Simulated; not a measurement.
# ScI: from a trial structure to a relaxed crystal

These are results of an electronic-structure code, DFT PBE, scalar-relativistic, plane waves, PAW, not measurements.

The start puts ScI on the rock salt structure type (Fm-3m, No. 225), with Sc in place of Na, I in place of Cl, at a guessed volume.

The final relaxation ran on this input, with the default PAW datasets:

```yaml
crystal:
  lattice:
    - [0.0, 2.9775827356, 2.9775827356]
    - [2.9775827356, 0.0, 2.9775827356]
    - [2.9775827356, 2.9775827356, 0.0]
  atoms:
    - { symbol: Sc, position: [0.0, 0.0, 0.0] }
    - { symbol: I, position: [0.5, 0.5, 0.5] }
basis:
  ecutwfc: 420
kpoints:
  mp_grid: { grid: [16, 16, 16] }
hamiltonian:
  xc: pbe
scf:
  occupations: { method: gaussian, width: 0.1 }
output:
  forces: true
  stress: true
  eigenvalues: true
relax:
  adjacent_minimum: "off"
  f_tol: 0.01
  max_steps: 80
  cell: { stress_tol: 0.05 }
```

Launched as:

```bash
dft run input.yaml --threads 1 --pin off --max-ram 2560MiB --backend cpu --events-out ev --progress --plain --runs-dir out
```

The run took 24 s on 1 thread of Arm Neoverse V2 (shared host), peak memory 0.44 GiB.

The program printed at the end:

```
SCF converged after 5 iterations
Free energy (F): -9649.220616 eV
Harris-Foulkes:  -9649.220616 eV  (|F-HF|=1.82e-12)
Internal energy: -9649.206782 eV  (E = F + TS)
E sigma→0 (E₀):  -9649.213699 eV
Entropy (-TS):   -0.013834 eV (-6.917 meV/atom)
Fermi energy:    12.473375 eV
--- Per-component energies (eV) ---
  E_band       = -477.329910
  E_kinetic    = 453.747760
  E_local      = -2514.386993  (includes V_loc(G=0)·N_el)
  E_nonlocal   = -3.727600
  E_hartree    = 1191.328384
  E_xc         = -233.144888
  E_vxc        = -258.992118  (∫ρ·V_xc dr)
  E_paw        = -5774.258635  (= ΣΔE_a)
  E_vpaw       = -536.627771  (= ΣTr[D̂ρ^β])
  E_aug_tail   = 0.000064  (compensation charges beyond the density's cutoff)
  E_ewald      = -2768.764875
  E_smearing   = -0.013834  (= −TS)
  E_closure    = 0.000000  (closes the sum)
  Σ components = -9649.220616   (vs F -9649.220616, Δ=0.00e0)
--- Forces (eV/Å), atoms counted from 1 ---
  atom   1  Sc     0.00000000     0.00000000     0.00000000
  atom   2  I      0.00000000     0.00000000     0.00000000
  max |Σ_I F_I| component: 2.02e-29 eV/Å
--- Stress (GPa, compression-positive) ---
        0.037461       0.000000       0.000000
        0.000000       0.037461       0.000000
        0.000000       0.000000       0.037461
  P = ⅓ Tr σ = 0.0375 GPa (0.375 kbar)
--- Relaxed structure (2 steps of the walk, 2 accepted, 1 SCFs on fresh bases) ---
  F+E_penalty+E_count = -9649.22061635 eV   max|allowed force component| = 1.098e-29 eV/Å   (the final SCF, on the basis selected at the relaxed cell)
  cell:  # Å, volume = 52.6074 Å³
    - [0.000000, 2.973987, 2.973987]
    - [2.973987, 0.000000, 2.973987]
    - [2.973987, 2.973987, 0.000000]
  atoms:
    - { symbol: Sc, position: [0.000000, 0.000000, 0.000000] }
    - { symbol: I, position: [0.5, 0.5, 0.5] }
```

Total energies depend on the potentials used, so only differences within one code and one set of settings carry meaning.

The result has space group Fm-3m (No. 225). Around Sc lie 6 I at 2.97 Å; I has 6 Sc at 2.97 Å.

Against the elements it lies at -0.25 eV/atom. Energies over the elements count from the elements' standard structures at the same level, with no empirical corrections.

For metals, differences of a few meV/atom aren't resolved. Spin–orbit coupling is left out.

A structure relaxed within its symmetry needn't be a true minimum.